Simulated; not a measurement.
`N=CO` and `N=C(O)Cl` differ in one atom or group.

PBE0-D4/def2-TZVP geometries, multiplicity 1. Each molecule was computed in one conformer, which needn't be the lowest.

| property | `N=CO` |
| --- | --- |
| HOMO–LUMO gap (ωB97M-V/def2-TZVPP) / eV | 13.27 |
| HOMO–LUMO gap (PBE0/def2-TZVPP) / eV | 8.65 |
| LUMO energy (ωB97M-V/def2-TZVPP) / eV | 2.74 |
| vertical ionisation energy (CCSD(T)/CBS(def2)) / eV | 11.13 |
| HOMO–LUMO gap (B3LYP/def2-TZVPP) / eV | 8.11 |
| zero-point energy (PBE0-D4/def2-TZVP) / kJ/mol | 121.9 |

Question: What does the change do to each property? (Best estimate.)

Answer: the program gave:
```tsv
property	`N=C(O)Cl`	shift
HOMO–LUMO gap (ωB97M-V/def2-TZVPP) / eV	13.05	-0.22
HOMO–LUMO gap (PBE0/def2-TZVPP) / eV	8.62	-0.03
LUMO energy (ωB97M-V/def2-TZVPP) / eV	2.29	-0.45
vertical ionisation energy (CCSD(T)/CBS(def2)) / eV	11.19	0.06
HOMO–LUMO gap (B3LYP/def2-TZVPP) / eV	8.10	-0.01
zero-point energy (PBE0-D4/def2-TZVP) / kJ/mol	98.1	-23.8
```

B3LYP here is the variant with VWN-RPA as its local correlation; programs differ in this.

Positive LUMOs are unbound, so they and the gaps depend on the basis.

Wall times of runs on species here (6 atoms): PBE0-D4/def2-TZVPP single point (2 runs), 0.85 to 2 s each; PBE0-D4/def2-TZVP vibrational analysis (2 runs), 23 to 58 s each. They ran on 2 threads of Arm Neoverse V1 or Arm Neoverse V2. The hosts were shared with other jobs. The program was a development build.
